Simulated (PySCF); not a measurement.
Cartesian coordinates (Å):
```xyz
1

F      0.0000     0.0000     0.0000
```
Charge 0, spin multiplicity 2.

### Question
What is the computed highest occupied spin orbital, dipole moment and total energy (B3LYP-D3(BJ)/def2-TZVP in PySCF)?

### Answer

```yaml
highest_occupied_spin_orbital: -12.17 eV
dipole_moment: 0.00 D
total_energy: -99.7702 Ha
```
